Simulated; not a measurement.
Input file for the program: R-wB97M-V/def2-TZVPPD on H2O (SMILES O) with ghost functions, monomers drawn apart or pushed together. Files ending in .json are basis or fitting sets from the Basis Set Exchange.

Input:
```yaml
crystal:
  periodic: [false, false, false]
  atoms:
    - {symbol: O, position_ang: [0.24901658, -0.33352176, 3.22305436]}
    - {symbol: H, position_ang: [0.08882146, -0.05746699, 2.30636432]}
    - {symbol: H, position_ang: [-0.14664945, 0.35194932, 3.76922372]}
basis:
  gaussian:
    orbitals: def2-TZVPPD.json
    ghost_atoms:
      - {symbol: O, position_ang: [-0.09233564, 0.24595125, 0.60454593]}
      - {symbol: H, position_ang: [0.77791662, 0.27314134, 0.19175156]}
      - {symbol: H, position_ang: [-0.55068712, -0.49808502, 0.19858741]}
hamiltonian:
  xc: {name: wB97M-V}
scf: {lower_state_search: off}
```

The head of its log:

```
WARN dft: RAYON_NUM_THREADS=2 ignored (pool sized by the plan → 2); use --threads N
Functional definition: wB97M-V
these checks for a lower state are left out or cut short: stability, starts, cluster_reference, orbital_swaps, neighbouring_geometries, increment
integrals: 0.05 GiB planned
588 factors; their error is unknown
integrals: 0.08 GiB planned
207 factors; integrals over basis functions are off by at most 3.7e-5 eV
mean field: 0.52 GiB planned
mean field evaluation 1: about -2076.7749 eV, gradient 4.4e1 eV
mean field evaluation 2: about -2076.0001 eV, gradient 5.1e1 eV
```

**Question.** Give the final energy of this run.

**Answer.** -76.4363 hartree.
